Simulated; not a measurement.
**Molecular dynamics of CH₅B**

input.yaml

```yaml
crystal:
  periodic: [false, false, false]
  atoms:
    - { symbol: B, position_ang: [0.008735, -0.010122, 0.01764] }
    - { symbol: C, position_ang: [-0.010909, -0.045901, 1.565074] }
    - { symbol: H, position_ang: [-0.925736, -0.517345, 2.004144] }
    - { symbol: H, position_ang: [0.891608, -0.556325, 1.965036] }
    - { symbol: H, position_ang: [-0.020943, 0.991596, 1.939034] }
    - { symbol: H, position_ang: [1.047235, -0.334276, -0.56528] }
    - { symbol: H, position_ang: [-1.025645, 0.334084, -0.539977] }
basis:
  gaussian: { orbitals: def2-SVP }
hamiltonian:
  xc: b3lyp
md:
  timestep: 0.25
  n_steps: 100
  ensemble: nve
  temperature: 1500.0
  initial_velocities: maxwell_boltzmann
  seed: 901507
```

Launched with:

```bash
$ dft run input.yaml --threads 1 --pin off --max-ram 2048MiB --backend cpu --events-out ev --progress --plain --runs-dir out
```

It goes on from the last frame of an earlier run, with new velocities.

Output, in part (one step line in 2, the closing report, with atoms numbered from 0):

```
md step     0: t =     0.00 fs  T =  1500.0 K  F+E_penalty+E_count = -1793.08427858 eV  E_kin = 0.969450 eV  conserved = -1792.11482859 eV  (20 SCF iters)
md step     2: t =     0.50 fs  T =  1435.9 K  F+E_penalty+E_count = -1793.04298698 eV  E_kin = 0.928047 eV  conserved = -1792.11494010 eV  (22 SCF iters)
md step     4: t =     1.00 fs  T =  1248.4 K  F+E_penalty+E_count = -1792.92132985 eV  E_kin = 0.806833 eV  conserved = -1792.11449653 eV  (22 SCF iters)
md step     6: t =     1.50 fs  T =   987.3 K  F+E_penalty+E_count = -1792.75158811 eV  E_kin = 0.638083 eV  conserved = -1792.11350520 eV  (22 SCF iters)
md step     8: t =     2.00 fs  T =   749.6 K  F+E_penalty+E_count = -1792.59689659 eV  E_kin = 0.484462 eV  conserved = -1792.11243447 eV  (22 SCF iters)
md step    10: t =     2.50 fs  T =   634.9 K  F+E_penalty+E_count = -1792.52233179 eV  E_kin = 0.410322 eV  conserved = -1792.11200969 eV  (22 SCF iters)
md step    12: t =     3.00 fs  T =   682.0 K  F+E_penalty+E_count = -1792.55331040 eV  E_kin = 0.440763 eV  conserved = -1792.11254695 eV  (22 SCF iters)
md step    14: t =     3.50 fs  T =   842.3 K  F+E_penalty+E_count = -1792.65796884 eV  E_kin = 0.544368 eV  conserved = -1792.11360043 eV  (22 SCF iters)
md step    16: t =     4.00 fs  T =  1017.5 K  F+E_penalty+E_count = -1792.77207819 eV  E_kin = 0.657632 eV  conserved = -1792.11444591 eV  (22 SCF iters)
md step    18: t =     4.50 fs  T =  1123.5 K  F+E_penalty+E_count = -1792.84085791 eV  E_kin = 0.726138 eV  conserved = -1792.11471991 eV  (22 SCF iters)
md step    20: t =     5.00 fs  T =  1125.9 K  F+E_penalty+E_count = -1792.84220585 eV  E_kin = 0.727700 eV  conserved = -1792.11450605 eV  (22 SCF iters)
md step    22: t =     5.50 fs  T =  1036.9 K  F+E_penalty+E_count = -1792.78418545 eV  E_kin = 0.670127 eV  conserved = -1792.11405846 eV  (22 SCF iters)
md step    24: t =     6.00 fs  T =   893.4 K  F+E_penalty+E_count = -1792.69098587 eV  E_kin = 0.577402 eV  conserved = -1792.11358390 eV  (22 SCF iters)
md step    26: t =     6.50 fs  T =   738.2 K  F+E_penalty+E_count = -1792.59028626 eV  E_kin = 0.477097 eV  conserved = -1792.11318943 eV  (22 SCF iters)
md step    28: t =     7.00 fs  T =   608.3 K  F+E_penalty+E_count = -1792.50604372 eV  E_kin = 0.393132 eV  conserved = -1792.11291161 eV  (22 SCF iters)
md step    30: t =     7.50 fs  T =   530.4 K  F+E_penalty+E_count = -1792.45557500 eV  E_kin = 0.342821 eV  conserved = -1792.11275377 eV  (20 SCF iters)
md step    32: t =     8.00 fs  T =   520.1 K  F+E_penalty+E_count = -1792.44888189 eV  E_kin = 0.336173 eV  conserved = -1792.11270936 eV  (20 SCF iters)
md step    34: t =     8.50 fs  T =   581.8 K  F+E_penalty+E_count = -1792.48879846 eV  E_kin = 0.376025 eV  conserved = -1792.11277350 eV  (20 SCF iters)
md step    36: t =     9.00 fs  T =   709.1 K  F+E_penalty+E_count = -1792.57121614 eV  E_kin = 0.458269 eV  conserved = -1792.11294731 eV  (22 SCF iters)
md step    38: t =     9.50 fs  T =   884.8 K  F+E_penalty+E_count = -1792.68509429 eV  E_kin = 0.571858 eV  conserved = -1792.11323626 eV  (22 SCF iters)
md step    40: t =    10.00 fs  T =  1081.1 K  F+E_penalty+E_count = -1792.81237609 eV  E_kin = 0.698737 eV  conserved = -1792.11363936 eV  (22 SCF iters)
md step    42: t =    10.50 fs  T =  1260.1 K  F+E_penalty+E_count = -1792.92850914 eV  E_kin = 0.814385 eV  conserved = -1792.11412455 eV  (22 SCF iters)
md step    44: t =    11.00 fs  T =  1377.8 K  F+E_penalty+E_count = -1793.00505099 eV  E_kin = 0.890459 eV  conserved = -1792.11459151 eV  (22 SCF iters)
md step    46: t =    11.50 fs  T =  1395.0 K  F+E_penalty+E_count = -1793.01641732 eV  E_kin = 0.901572 eV  conserved = -1792.11484484 eV  (22 SCF iters)
md step    48: t =    12.00 fs  T =  1295.4 K  F+E_penalty+E_count = -1792.95183303 eV  E_kin = 0.837189 eV  conserved = -1792.11464362 eV  (22 SCF iters)
md step    50: t =    12.50 fs  T =  1106.1 K  F+E_penalty+E_count = -1792.82875251 eV  E_kin = 0.714856 eV  conserved = -1792.11389681 eV  (22 SCF iters)
md step    52: t =    13.00 fs  T =   902.4 K  F+E_penalty+E_count = -1792.69613195 eV  E_kin = 0.583225 eV  conserved = -1792.11290740 eV  (22 SCF iters)
md step    54: t =    13.50 fs  T =   777.6 K  F+E_penalty+E_count = -1792.61489651 eV  E_kin = 0.502591 eV  conserved = -1792.11230576 eV  (22 SCF iters)
md step    56: t =    14.00 fs  T =   787.1 K  F+E_penalty+E_count = -1792.62122627 eV  E_kin = 0.508709 eV  conserved = -1792.11251695 eV  (22 SCF iters)
md step    58: t =    14.50 fs  T =   911.5 K  F+E_penalty+E_count = -1792.70244597 eV  E_kin = 0.589110 eV  conserved = -1792.11333611 eV  (22 SCF iters)
md step    60: t =    15.00 fs  T =  1074.1 K  F+E_penalty+E_count = -1792.80838002 eV  E_kin = 0.694207 eV  conserved = -1792.11417266 eV  (22 SCF iters)
md step    62: t =    15.50 fs  T =  1192.6 K  F+E_penalty+E_count = -1792.88535566 eV  E_kin = 0.770764 eV  conserved = -1792.11459180 eV  (22 SCF iters)
md step    64: t =    16.00 fs  T =  1219.8 K  F+E_penalty+E_count = -1792.90291796 eV  E_kin = 0.788385 eV  conserved = -1792.11453322 eV  (22 SCF iters)
md step    66: t =    16.50 fs  T =  1153.1 K  F+E_penalty+E_count = -1792.85940632 eV  E_kin = 0.745232 eV  conserved = -1792.11417448 eV  (22 SCF iters)
md step    68: t =    17.00 fs  T =  1019.7 K  F+E_penalty+E_count = -1792.77275666 eV  E_kin = 0.659030 eV  conserved = -1792.11372690 eV  (22 SCF iters)
md step    70: t =    17.50 fs  T =   858.4 K  F+E_penalty+E_count = -1792.66811099 eV  E_kin = 0.554780 eV  conserved = -1792.11333070 eV  (22 SCF iters)
md step    72: t =    18.00 fs  T =   705.4 K  F+E_penalty+E_count = -1792.56893240 eV  E_kin = 0.455888 eV  conserved = -1792.11304417 eV  (21 SCF iters)
md step    74: t =    18.50 fs  T =   587.9 K  F+E_penalty+E_count = -1792.49284751 eV  E_kin = 0.379976 eV  conserved = -1792.11287138 eV  (22 SCF iters)
md step    76: t =    19.00 fs  T =   523.1 K  F+E_penalty+E_count = -1792.45084999 eV  E_kin = 0.338056 eV  conserved = -1792.11279377 eV  (20 SCF iters)
md step    78: t =    19.50 fs  T =   518.7 K  F+E_penalty+E_count = -1792.44805977 eV  E_kin = 0.335267 eV  conserved = -1792.11279295 eV  (21 SCF iters)
md step    80: t =    20.00 fs  T =   575.2 K  F+E_penalty+E_count = -1792.48464644 eV  E_kin = 0.371783 eV  conserved = -1792.11286352 eV  (21 SCF iters)
md step    82: t =    20.50 fs  T =   685.6 K  F+E_penalty+E_count = -1792.55612328 eV  E_kin = 0.443107 eV  conserved = -1792.11301593 eV  (22 SCF iters)
md step    84: t =    21.00 fs  T =   834.9 K  F+E_penalty+E_count = -1792.65283231 eV  E_kin = 0.539564 eV  conserved = -1792.11326850 eV  (22 SCF iters)
md step    86: t =    21.50 fs  T =   998.7 K  F+E_penalty+E_count = -1792.75910060 eV  E_kin = 0.645472 eV  conserved = -1792.11362845 eV  (22 SCF iters)
md step    88: t =    22.00 fs  T =  1143.8 K  F+E_penalty+E_count = -1792.85327708 eV  E_kin = 0.739218 eV  conserved = -1792.11405903 eV  (22 SCF iters)
md step    90: t =    22.50 fs  T =  1231.8 K  F+E_penalty+E_count = -1792.91052609 eV  E_kin = 0.796081 eV  conserved = -1792.11444529 eV  (22 SCF iters)
md step    92: t =    23.00 fs  T =  1231.0 K  F+E_penalty+E_count = -1792.91020521 eV  E_kin = 0.795615 eV  conserved = -1792.11458995 eV  (22 SCF iters)
md step    94: t =    23.50 fs  T =  1134.5 K  F+E_penalty+E_count = -1792.84754848 eV  E_kin = 0.733249 eV  conserved = -1792.11429971 eV  (22 SCF iters)
md step    96: t =    24.00 fs  T =   975.6 K  F+E_penalty+E_count = -1792.74409593 eV  E_kin = 0.630519 eV  conserved = -1792.11357720 eV  (22 SCF iters)
md step    98: t =    24.50 fs  T =   825.0 K  F+E_penalty+E_count = -1792.64593384 eV  E_kin = 0.533166 eV  conserved = -1792.11276800 eV  (22 SCF iters)
md step   100: t =    25.00 fs  T =   758.3 K  F+E_penalty+E_count = -1792.60251541 eV  E_kin = 0.490116 eV  conserved = -1792.11239929 eV  (22 SCF iters)
Total energy: -1792.60271638 eV, -65.8769347571 hartree
Atom 0 at    -0.017502    -0.016729    -0.011444 Å, force     0.668424     0.860923     0.685405 eV/Å
Atom 1 at    -0.002322    -0.052815     1.595177 Å, force     1.538029    -3.582795    -3.180007 eV/Å
Atom 2 at    -0.931084     0.028986     1.981763 Å, force    -3.719568    -0.146290     1.633112 eV/Å
Atom 3 at     0.533373    -0.938303     2.049939 Å, force    -0.552769     0.327502    -0.521839 eV/Å
Atom 4 at     0.532628     0.733438     1.924098 Å, force     2.324287     3.311985     1.278240 eV/Å
Atom 5 at     0.955623     0.621532    -0.471070 Å, force    -0.670297    -0.707599    -0.183551 eV/Å
Atom 6 at    -0.944967    -0.374682    -0.728564 Å, force     0.411894    -0.063726     0.288639 eV/Å
Dipole moment:     0.000241    -0.033606     0.142740 e Å
```

The run went to its last step. The conserved energy stayed within 0.41 meV per atom of its start (net change 0.35 meV per atom), so the integration is sound. A run of 0.025 ps of so small a system gives no equilibrium averages.

The same pairs are bonded in the first frame and the last. Pairs count as bonded within 1.25 times the sum of covalent radii (0.12 Å more for H–H).

Last frame:

```xyz
7
Properties=species:S:1:pos:R:3
B -0.018 -0.017 -0.011
C -0.002 -0.053 1.595
H -0.931 0.029 1.982
H 0.533 -0.938 2.050
H 0.533 0.733 1.924
H 0.956 0.622 -0.471
H -0.945 -0.375 -0.729
```

The run took 41 s on 1 thread of AMD EPYC 9R45 96-Core Processor (Zen 5), on a shared host, peak memory 0.1 GiB.
